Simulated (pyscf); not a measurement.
H₂O (SMILES O) + HO–P•–OH (SMILES O[P]O) → HO–P(OH)–OH (SMILES OP(O)O) + H• (SMILES [H]), a substitution at O (doublet surface; H–O broken, O–P formed). PySCF, gas phase, ωB97X-D3(BJ)/def2-SVP geometries. Energies in eV from the separated reactants.

Small-basis levels: PySCF, no dispersion term, spherical d functions. AM1 to PM7: differences of heats of formation from MOPAC. GFN2-xTB: tblite, with the spin-polarisation term added for open shells, which plain GFN2-xTB lacks. Open shells are spin-unrestricted. 

```
level                   barrier  reaction energy
----------------------  -------  ---------------
HF/STO-3G                  2.48            +1.45
PBE/6-31G*                 1.13            +0.55
M06-2X/6-31G*               [?]            +0.47
B3LYP/6-311+G**            1.75            +1.15
B3LYP/def2-SVP              [?]            +0.82
GFN2-xTB                   1.00            -0.34
PM3                        0.69            +0.58
ωB97M-D3(BJ)/def2-TZVP      [?]            +0.58
```

Question: Some entries are withheld; supply them.

Answer: 
- M06-2X/6-31G*, barrier: 1.56
- B3LYP/def2-SVP, barrier: 1.53
- ωB97M-D3(BJ)/def2-TZVP, barrier: 1.68

Against the last row the barrier runs from -0.99 (PM3) to +0.80 eV (HF/STO-3G). ωB97M-D3(BJ)/def2-TZVP has limits of its own. On the reactant side the descent ends in a bound adduct, 0.36 eV under the separated species and 2.15 eV under the saddle at ωB97X-D3(BJ)/def2-TZVP. At ωB97X-D3(BJ) the barrier from the zero used here is 1.80 eV. One saddle was located; it need not be the lowest between these sides. The angle at the attacked O is 156°.
